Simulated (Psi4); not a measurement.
# SiO (SMILES O=[Si]): B3LYP/def2-TZVPPD

What is the vertical ionisation energy of SiO at B3LYP/def2-TZVPPD? 

The results are computed with Psi4 1.11.

1 further run of the same task is left out (it didn't finish).

**1. The system as given**

The species is SiO (2 atoms), meant as a singlet with charge 0. As SMILES, `O=[Si]`. The coordinates come from a PBE0-D4/def2-TZVP relaxation.

Bond lengths: O1–Si2 1.509 Å.

**2. Energy and gradient at B3LYP/def2-TZVPPD**

job.dat

```
memory 1600 MB

molecule molecule1 {
  0 1
  O     -0.640700     0.231500    -0.324000
  Si     0.640700    -0.231500     0.324000
  symmetry c1
}

set {
  basis                def2-TZVPPD
  puream               true
  e_convergence        1e-09
  d_convergence        1e-08
  scf_type             pk
  dft_radial_points    99
  dft_spherical_points 590
}

e_tot, wfn = gradient('b3lyp', return_wfn=True)
oeprop(wfn, 'WIBERG_LOWDIN_INDICES', 'MAYER_INDICES', 'QUADRUPOLE')
```

On the command line:

```bash
psi4 -i job.dat -o job.out -n 1
```

job.out:

```text
Psi4 1.11 release

gradient() will perform analytic gradient computation.

   => Loading Basis Set <=

    Name: DEF2-TZVPPD
    Role: ORBITAL
    Keyword: BASIS

         ---------------------------------------------------------
                                   SCF
                              RKS Reference
                        1 Threads,   1525 MiB Core
         ---------------------------------------------------------

  ==> Geometry <==

    Molecular point group: c1
    Full point group: C_inf_v

    Geometry (in Angstrom), charge = 0, multiplicity = 1:

       Center              X                  Y                   Z               Mass
    ------------   -----------------  -----------------  -----------------  -----------------
         O           -0.000000000000    -0.000000000000    -0.959922532603    15.994914619570
         SI           0.000000000000     0.000000000000     0.548805063751    27.976926534650

  Running in c1 symmetry.

  Rotational constants: A = ************  B =      0.72773  C =      0.72773 [cm^-1]
  Rotational constants: A = ************  B =  21816.65947  C =  21816.65947 [MHz]
  Nuclear repulsion =   39.283332351226669

  Charge       = 0
  Multiplicity = 1
  Electrons    = 22
  Nalpha       = 11
  Nbeta        = 11

  ==> Algorithm <==

  SCF Algorithm Type is PK.
  DIIS enabled.
  MOM disabled.
  Fractional occupation disabled.
  Guess Type is SAD.
  Energy threshold   = 1.00e-09
  Density threshold  = 1.00e-08
  Integral threshold = 1.00e-12

  ==> Primary Basis <==

  Basis Set: DEF2-TZVPPD
    Blend: DEF2-TZVPPD
    Number of shells: 30
    Number of basis functions: 88
    Number of Cartesian functions: 101
    Spherical Harmonics?: true
    Max angular momentum: 3

  ==> DFT Potential <==

   => LibXC <=

    Version 7.1.2

   => Composite Functional: B3LYP <=

    B3LYP Hyb-GGA Exchange-Correlation Functional

    Deriv               =              1
    GGA                 =           TRUE
    Meta                =          FALSE

    Exchange Hybrid     =           TRUE
    MP2 Hybrid          =          FALSE

   => Exchange Functionals <=

    0.0800   Slater exchange
    0.7200         Becke 88

   => Exact (HF) Exchange <=

    0.2000               HF

   => Correlation Functionals <=

    0.1900   Vosko, Wilk & Nusair (VWN5_RPA)
    0.8100   Lee, Yang & Parr

   => LibXC Density Thresholds  <==

    XC_HYB_GGA_XC_B3LYP:  1.00E-15

   => Molecular Quadrature <=

    Radial Scheme          =       TREUTLER
    Pruning Scheme         =           NONE
    Nuclear Scheme         =       TREUTLER

    Blocking Scheme        =         OCTREE
    BS radius alpha        =              1
    Pruning alpha          =              1
    Radial Points          =             99
    Spherical Points       =            590
    Total Points           =         113634
    Total Blocks           =            953
    Max Points             =            256
    Max Functions          =             87
    Weights Tolerance      =       1.00E-15

  ==> Integral Setup <==

  Using in-core PK algorithm.
   Calculation information:
      Number of atoms:                   2
      Number of AO shells:              30
      Number of primitives:             52
      Number of atomic orbitals:       101
      Number of basis functions:        88

      Integral cutoff                 1.00e-12
      Number of threads:                 1

  Performing in-core PK
  Using 15338972 doubles for integral storage.
  We computed 106462 shell quartets total.
  Whereas there are 108345 unique shell quartets.

  ==> DiskJK: Disk-Based J/K Matrices <==

    J tasked:                  Yes
    K tasked:                  Yes
    wK tasked:                  No
    Memory [MiB]:              885
    Schwarz Cutoff:          1E-12

  Cached 100.0% of DFT collocation blocks in 0.253 [GiB].

  Minimum eigenvalue in the overlap matrix is 5.3048614697E-04.
  Reciprocal condition number of the overlap matrix is 1.0148901106E-04.
    Using symmetric orthogonalization.

  ==> Pre-Iterations <==

  SCF Guess: Superposition of Atomic Densities via on-the-fly atomic UHF (no occupation information).

   -------------------------
    Irrep   Nso     Nmo
   -------------------------
     A         88      88
   -------------------------
    Total      88      88
   -------------------------

  ==> Iterations <==

                        Total Energy        Delta E     RMS |[F,P]|

   @RKS iter SAD:  -364.19733072624268   -3.64197e+02   0.00000e+00
   @RKS iter   1:  -364.44977478058348   -2.52444e-01   1.06603e-02 ADIIS/DIIS
   @RKS iter   2:  -359.85657916187762    4.59320e+00   2.96202e-02 ADIIS/DIIS
   @RKS iter   3:  -364.77261445442275   -4.91604e+00   2.60598e-03 ADIIS/DIIS
   @RKS iter   4:  -364.78415339589395   -1.15389e-02   1.03482e-03 ADIIS/DIIS
   @RKS iter   5:  -364.78711759962920   -2.96420e-03   4.69611e-04 ADIIS/DIIS
   @RKS iter   6:  -364.78779231650992   -6.74717e-04   1.59101e-04 ADIIS/DIIS
   @RKS iter   7:  -364.78787028946090   -7.79730e-05   1.26527e-05 DIIS
   @RKS iter   8:  -364.78787080496136   -5.15500e-07   1.25392e-06 DIIS
   @RKS iter   9:  -364.78787080905533   -4.09398e-09   5.05707e-07 DIIS
   @RKS iter  10:  -364.78787080992231   -8.66976e-10   9.38403e-08 DIIS
   @RKS iter  11:  -364.78787080994999   -2.76827e-11   3.80317e-09 DIIS
  Energy and wave function converged.

  ==> Post-Iterations <==

   Electrons on quadrature grid:
      Ntotal   =   21.9999999816 ; deviation = -1.844e-08

    Orbital Energies [Eh]
    ---------------------

    Doubly Occupied:

       1A    -66.149325     2A    -19.116434     3A     -5.310077
       4A     -3.669369     5A     -3.669369     6A     -3.662825
       7A     -0.945554     8A     -0.441632     9A     -0.338687
      10A     -0.338687    11A     -0.316484

    Virtual:

      12A     -0.082331    13A     -0.082331    14A      0.005674
      15A      0.019986    16A      0.081485    17A      0.081485
      18A      0.087581    19A      0.090513    20A      0.090513
      21A      0.119529    22A      0.119529    23A      0.162497
      24A      0.231900    25A      0.267629    26A      0.267629
      27A      0.275890    28A      0.302273    29A      0.302273
      30A      0.375344    31A      0.375344    32A      0.381176
      33A      0.431286    34A      0.431286    35A      0.520103
      36A      0.520103    37A      0.609018    38A      0.625952
      39A      0.739511    40A      0.739511    41A      0.816502
      42A      0.942601    43A      0.986264    44A      0.986264
      45A      0.986374    46A      0.986374    47A      0.994952
      48A      0.994952    49A      1.092849    50A      1.092849
      51A      1.116577    52A      1.189219    53A      1.189219
      54A      1.417517    55A      1.460015    56A      1.460015
      57A      1.594734    58A      1.766576    59A      1.766576
      60A      2.103944    61A      2.103944    62A      2.293385
      63A      2.784053    64A      2.784053    65A      3.031422
      66A      3.728409    67A      4.317064    68A      4.317064
      69A      4.391345    70A      4.391345    71A      4.559981
      72A      5.144186    73A      5.144186    74A      5.216060
      75A      5.216060    76A      5.351099    77A      5.351099
      78A      5.447039    79A      6.114124    80A      6.114124
      81A      6.394835    82A      6.394836    83A      6.573059
      84A      6.654554    85A      6.654554    86A      6.932696
      87A     11.251893    88A     43.599856

    Final Occupation by Irrep:
              A
    DOCC [    11 ]
    NA   [    11 ]
    NB   [    11 ]

  @RKS Final Energy:  -364.78787080994999

   => Energetics <=

    Nuclear Repulsion Energy =             39.2833323512266688
    One-Electron Energy =                -583.2387667553884967
    Two-Electron Energy =                 202.9481518030357279
    DFT Exchange-Correlation Energy =     -23.7805882088238718
    Empirical Dispersion Energy =           0.0000000000000000
    VV10 Nonlocal Energy =                  0.0000000000000000
    Total Energy =                       -364.7878708099499363

Computation Completed

Properties will be evaluated at   0.000000,   0.000000,   0.000000 [a0]

Properties computed using the SCF density matrix

 Multipole Moments:

 ------------------------------------------------------------------------------------
     Multipole            Electronic (a.u.)      Nuclear  (a.u.)        Total (a.u.)
 ------------------------------------------------------------------------------------

 L = 1.  Multiply by 2.5417464519 to convert [e a0] to [Debye]
 Dipole X            :         -0.0000000            0.0000000           -0.0000000
 Dipole Y            :          0.0000000            0.0000000            0.0000000
 Dipole Z            :          1.2476172            0.0073522            1.2549695
 Magnitude           :                                                    1.2549695

 ------------------------------------------------------------------------------------

	total time  =          5 seconds =       0.08 minutes

         ------------------------------------------------------------
                                   SCF GRAD
         ------------------------------------------------------------

  ==> Geometry <==

    Molecular point group: c1
    Full point group: C_inf_v

    Geometry (in Angstrom), charge = 0, multiplicity = 1:

       Center              X                  Y                   Z               Mass
    ------------   -----------------  -----------------  -----------------  -----------------
         O           -0.000000000000    -0.000000000000    -0.959922532603    15.994914619570
         SI           0.000000000000     0.000000000000     0.548805063751    27.976926534650

  Nuclear repulsion =   39.283332351226669

  ==> Basis Set <==

  Basis Set: DEF2-TZVPPD
    Blend: DEF2-TZVPPD
    Number of shells: 30
    Number of basis functions: 88
    Number of Cartesian functions: 101
    Spherical Harmonics?: true
    Max angular momentum: 3

  ==> DirectJKGrad: Integral-Direct SCF Gradients <==

    Gradient:                    1
    J tasked:                  Yes
    K tasked:                  Yes
    wK tasked:                  No
    Integrals threads:           1
    Schwarz Cutoff:          1E-12

  ==> DFT Potential <==

   => LibXC <=

    Version 7.1.2

   => Composite Functional: B3LYP <=

    B3LYP Hyb-GGA Exchange-Correlation Functional

    Deriv               =              1
    GGA                 =           TRUE
    Meta                =          FALSE

    Exchange Hybrid     =           TRUE
    MP2 Hybrid          =          FALSE

   => Exchange Functionals <=

    0.0800   Slater exchange
    0.7200         Becke 88

   => Exact (HF) Exchange <=

    0.2000               HF

   => Correlation Functionals <=

    0.1900   Vosko, Wilk & Nusair (VWN5_RPA)
    0.8100   Lee, Yang & Parr

   => LibXC Density Thresholds  <==

    XC_HYB_GGA_XC_B3LYP:  1.00E-15

   => Molecular Quadrature <=

    Radial Scheme          =       TREUTLER
    Pruning Scheme         =           NONE
    Nuclear Scheme         =       TREUTLER

    Blocking Scheme        =         OCTREE
    BS radius alpha        =              1
    Pruning alpha          =              1
    Radial Points          =             99
    Spherical Points       =            590
    Total Points           =         113634
    Total Blocks           =            953
    Max Points             =            256
    Max Functions          =             87
    Weights Tolerance      =       1.00E-15

  -Total Gradient:
     Atom            X                  Y                   Z
    ------   -----------------  -----------------  -----------------
       1        0.000000000011    -0.000000000002     0.004777813121
       2       -0.000000000011     0.000000000002    -0.004774915405

	total time  =          2 seconds =       0.03 minutes

Properties will be evaluated at   0.000000,   0.000000,   0.000000 [a0]
OEProp: No title given, name of density matrix used for the following properties is 'SCF density'

 Multipole Moments:

 ------------------------------------------------------------------------------------
     Multipole            Electronic (a.u.)      Nuclear  (a.u.)        Total (a.u.)
 ------------------------------------------------------------------------------------

 L = 1.  Multiply by 2.5417464519 to convert [e a0] to [Debye]
 Dipole X            :         -0.0000000            0.0000000           -0.0000000
 Dipole Y            :          0.0000000            0.0000000            0.0000000
 Dipole Z            :          1.2476172            0.0073522            1.2549695
 Magnitude           :                                                    1.2549695

 L = 2.  Multiply by 1.3450342976 to convert [e a0^2] to [Debye ang]
 Quadrupole XX       :        -12.2015795            0.0000000          -12.2015795
 Quadrupole XY       :          0.0000000            0.0000000            0.0000000
 Quadrupole XZ       :         -0.0000000            0.0000000           -0.0000000
 Quadrupole YY       :        -12.2015795            0.0000000          -12.2015795
 Quadrupole YZ       :          0.0000000            0.0000000            0.0000000
 Quadrupole ZZ       :        -56.6363091           41.3823139          -15.2539953
 Traceless XX        :         14.8115766          -13.7941046            1.0174719
 Traceless YY        :         14.8115766          -13.7941046            1.0174719
 Traceless ZZ        :        -29.6231531           27.5882093           -2.0349439

 ------------------------------------------------------------------------------------

  Mayer Bond Indices:

  Irrep: 1 Size: 2 x 2

                 1                   2

    1     0.00000000000000     2.13781785697835
    2     2.13781785697835     0.00000000000000

  Atomic Valences:

 #  #
 Irrep: 1
      1:    2.137817856978347
      2:    2.137817856978347

  Wiberg Bond Indices using Orthogonal Lowdin Orbitals:

  Irrep: 1 Size: 2 x 2

                 1                   2

    1     0.00000000000000     3.39495309440173
    2     3.39495309440173     0.00000000000000

  Atomic Valences:

 #  #
 Irrep: 1
      1:    3.394953094401734
      2:    3.394953094401734

    Psi4 run time: 0:00:07.82
```

It took 9 s on 1 thread of AMD EPYC 7R43 (Zen 3), shared host; peak memory 0.58 GiB.

(Continued in part 2 of 2.)
